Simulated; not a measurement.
## Structure optimisation: curium, dhcp

Theory: DFT, LDA (PW92), plane waves (420 eV) with PAW, scalar-relativistic. The PAW files were generated under PBE, with cores re-solved for the functional.

k-point mesh 10×10×3, Fermi-Dirac smearing 0.05 eV, starting moments 7.00 ×2, -7.00 ×2 μB. The volume is held at 106.0 % of the element's usual volume; shape and atoms relax.

Starting structure:

```yaml
crystal:
  lattice:
    - [3.5561502319, 0.0, 0.0]
    - [-1.778075116, 3.0797164404, 0.0]
    - [0.0, 0.0, 11.6143866573]
  atoms:
    - { symbol: Cm, position: [0.0, 0.0, 0.0], spin: 7.0 }
    - { symbol: Cm, position: [0.0, 0.0, 0.5], spin: 7.0 }
    - { symbol: Cm, position: [0.3333333333, 0.6666666667, 0.25], spin: -7.0 }
    - { symbol: Cm, position: [0.6666666667, 0.3333333333, 0.75], spin: -7.0 }
hamiltonian:
  xc: lda
  pseudopotentials:
    kind: paw
    paw:
      Cm: "pseudopotentials/Cm.paw"
basis:
  ecutwfc: 420
  fft_grid_basis: typed
kpoints:
  mp_grid: { grid: [10, 10, 3], shift: [0, 0, 0] }
magnetization:
  spin_polarized: true
scf:
  occupations: { method: fermi_dirac, width: 0.05 }
relax:
  max_steps: 60
  f_tol: 0.01
  cell: { fix: [volume] }
```

Problem. What cell and pressure does it end with?

Solution. P6_3/mmc (spin ignored) with a = 3.597 Å, c = 11.353 Å (c/a = 3.156), at -7.2 GPa.

Problem. How much energy does the relaxation gain?

Solution. 4.2 meV per atom.

Path of the relaxation (the plane waves are chosen anew near the end, which can shift the energy a little):

```json
{"step": "0", "E − E(final) (meV/atom)": "4.19", "V (Å³/atom)": "31.800", "P (GPa)": "-7.10", "max force (eV/Å)": "0.000"}
{"step": "1", "E − E(final) (meV/atom)": "0.27", "V (Å³/atom)": "31.800", "P (GPa)": "-7.16", "max force (eV/Å)": "0.000"}
{"step": "2", "E − E(final) (meV/atom)": "-0.02", "V (Å³/atom)": "31.800", "P (GPa)": "-7.18", "max force (eV/Å)": "0.000"}
{"step": "3", "E − E(final) (meV/atom)": "0.00", "V (Å³/atom)": "31.800", "P (GPa)": "-7.18", "max force (eV/Å)": "0.000"}
```

Problem. Which magnetic state does it end in?

Solution. ferrimagnetic, largest moment 6.89 μB in the atomic sphere; moments 6.89 ×2, -6.86 ×2 μB.

The f occupation was not exhaustively searched.

Cost: the run behind this (4 atoms in its input) took 26 s of wall time on 4 threads (processor not recorded). The program was a development build.
